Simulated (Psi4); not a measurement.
# SiH2Cl (chlorosilyl radical) at USCAN/cc-pCVQZ (density fitting, sweep point 7)

Aim: the energy change on altering one bond length of SiH2Cl (chlorosilyl radical) at USCAN/cc-pCVQZ (density fitting, sweep point 7), from 2 runs. 

The results are computed with Psi4 1.11.

## 1. The structure to begin with

SiH2Cl has 4 atoms, charge 0, and is taken as a doublet. SMILES: `[SiH2]Cl`. Geometry: relaxed at GFN2-xTB.

Bond lengths: Si1–Cl2 2.022 Å, Si1–H3 1.451 Å, Si1–H4 1.451 Å. Angles: Cl2–Si1–H3 110.3°, Cl2–Si1–H4 110.2°, H3–Si1–H4 114.9°.

## 2. A single-point energy at USCAN/cc-pCVQZ (density fitting, sweep point 7)

File input.dat:

```
memory 1600 mb

molecule mol {
  0 2
  Si    -0.283580     0.237700     0.131590
  Cl     1.597690    -0.059610     0.811090
  H     -1.065000    -0.978280     0.263310
  H     -0.249110     0.800200    -1.205980
  symmetry c1
}

set basis cc-pCVQZ
set reference uks
set puream true
set scf_type df
set dft_radial_points 99
set dft_spherical_points 590
set maxiter 150

E, wfn = energy("scan", return_wfn=True)
print_variables()
```

On the command line:

```sh
$ psi4 -i input.dat -o output.dat -n 1
```

output.dat:

```text
[...]
  Running in c1 symmetry.
[...]
  Nuclear repulsion =   78.978688451799243
[...]
  Multiplicity = 2
[...]
  Nalpha       = 17
  Nbeta        = 16
[...]
    Number of basis functions: 278
[...]
   @DF-UKS iter   1:  -750.91670090068885   -1.72193e-01   1.72625e-03 ADIIS/DIIS
[...]
   @DF-UKS iter   7:  -750.98533628957261   -4.54798e-07   7.82072e-07 DIIS
[...]
   @S^2 Observed:                7.538456003E-01
[...]
    Orbital Energies [Eh]
    ---------------------
    Alpha Occupied:
       1A   -101.225819     2A    -65.869031     3A     -9.374117
       4A     -7.116662     5A     -7.112584     6A     -7.111414
       7A     -5.237939     8A     -3.584166     9A     -3.581585
      10A     -3.578333    11A     -0.805321    12A     -0.514816
      13A     -0.380115    14A     -0.371663    15A     -0.334790
      16A     -0.304035    17A     -0.201416
    Alpha Virtual:
      18A     -0.027475    19A      0.017622    20A      0.026165
      21A      0.077384    22A      0.105253    23A      0.109373
      24A      0.127882    25A      0.133796    26A      0.146292
[...]
  @DF-UKS Final Energy:  -750.98533628957261
   => Energetics <=
    Nuclear Repulsion Energy =             78.9786884517992434
    One-Electron Energy =               -1195.1390009528224709
    Two-Electron Energy =                 415.1831455474513177
    DFT Exchange-Correlation Energy =     -50.0081693360006412
    Empirical Dispersion Energy =           0.0000000000000000
    VV10 Nonlocal Energy =                  0.0000000000000000
    Total Energy =                       -750.9853362895726150
[...]
 Multipole Moments:
 ------------------------------------------------------------------------------------
     Multipole            Electronic (a.u.)      Nuclear  (a.u.)        Total (a.u.)
 ------------------------------------------------------------------------------------
 L = 1.  Multiply by 2.5417464519 to convert [e a0] to [Debye]
 Dipole X            :          3.0739723           -3.4048088           -0.3308366
 Dipole Y            :          0.1734516           -0.1734506            0.0000010
 Dipole Z            :          1.9113282           -2.0930649           -0.1817367
 Magnitude           :                                                    0.3774666
[...]
```

Run time: 40 s. Hardware: 1 thread of Intel Xeon 6975P-C (Granite Rapids), shared host; peak memory 1.4 GiB.

## 3. The distorted shape at the same level

File job.dat:

```
memory 1600 MB

molecule mol {
  0 2
  Si    -0.290473     0.125212     0.399074
  Cl     1.590797    -0.172098     1.078574
  H     -1.071893    -1.090768     0.530794
  H     -0.249110     0.800200    -1.205980
  units angstrom
  symmetry c1
}

set basis cc-pCVQZ
set reference uks
set puream true
set scf_type df
set dft_radial_points 99
set dft_spherical_points 590
set maxiter 150

result, w = energy("scan", return_wfn=True)
```

On the command line:

```sh
$ psi4 job.dat job.out -n 1
```

job.out:

```text
[...]
  Running in c1 symmetry.
[...]
  Nuclear repulsion =   77.881143502080093
[...]
  Multiplicity = 2
[...]
  Nalpha       = 17
  Nbeta        = 16
[...]
    Number of basis functions: 278
[...]
   @DF-UKS iter   1:  -750.90862920847758   -2.15803e-01   1.68024e-03 DIIS/ADIIS
[...]
   @DF-UKS iter   8:  -750.97053242454251   -6.70072e-08   5.88560e-07 DIIS
[...]
   @S^2 Observed:                7.537698351E-01
[...]
    Orbital Energies [Eh]
    ---------------------
    Alpha Occupied:
       1A   -101.230390     2A    -65.886845     3A     -9.378599
       4A     -7.121199     5A     -7.117039     6A     -7.115896
       7A     -5.251662     8A     -3.597856     9A     -3.595398
      10A     -3.592501    11A     -0.809233    12A     -0.506145
      13A     -0.382826    14A     -0.355756    15A     -0.338196
      16A     -0.300332    17A     -0.205185
    Alpha Virtual:
      18A     -0.031243    19A     -0.022904    20A      0.022603
      21A      0.079255    22A      0.104258    23A      0.106172
      24A      0.125949    25A      0.134877    26A      0.148724
[...]
  @DF-UKS Final Energy:  -750.97053242454251
   => Energetics <=
    Nuclear Repulsion Energy =             77.8811435020800928
    One-Electron Energy =               -1192.7972842407714325
    Two-Electron Energy =                 413.8903212951859132
    DFT Exchange-Correlation Energy =     -49.9447129810370356
    Empirical Dispersion Energy =           0.0000000000000000
    VV10 Nonlocal Energy =                  0.0000000000000000
    Total Energy =                       -750.9705324245425118
[...]
 Multipole Moments:
 ------------------------------------------------------------------------------------
     Multipole            Electronic (a.u.)      Nuclear  (a.u.)        Total (a.u.)
 ------------------------------------------------------------------------------------
 L = 1.  Multiply by 2.5417464519 to convert [e a0] to [Debye]
 Dipole X            :          3.0941818           -3.3984518           -0.3042700
 Dipole Y            :         -0.0064367           -0.0697091           -0.0761458
 Dipole Z            :          2.3049012           -2.3397508           -0.0348495
 Magnitude           :                                                    0.3155834
[...]
```

It took 43 s on 1 thread of Intel Xeon 6975P-C (Granite Rapids), shared host; peak memory 1.4 GiB.

## 4. Outcome

Level: USCAN/cc-pCVQZ (density fitting, sweep point 7).

| quantity | value |
| --- | --- |
| first shape: total energy | -750.98534 Eh |
| first shape: dipole moment | 0.96 D |
| first shape: HOMO energy (highest over α and β) | -5.48 eV |
| first shape: LUMO energy (lowest over α and β) | -2.97 eV |
| first shape: ⟨S²⟩ | 0.754 |
| distorted shape: total energy | -750.97053 Eh |
| distorted shape: dipole moment | 0.80 D |
| distorted shape: HOMO energy (highest over α and β) | -5.58 eV |
| distorted shape: LUMO energy (lowest over α and β) | -3.14 eV |
| distorted shape: ⟨S²⟩ | 0.754 |
| energy change with the Si1–H4 bond stretched from 1.451 to 1.742 Å | 0.403 eV |

With the Si1–H4 bond stretched from 1.451 to 1.742 Å the energy rises by 0.40 eV (9.3 kcal/mol). The first shape isn't relaxed at this level, so the change isn't measured from a minimum.
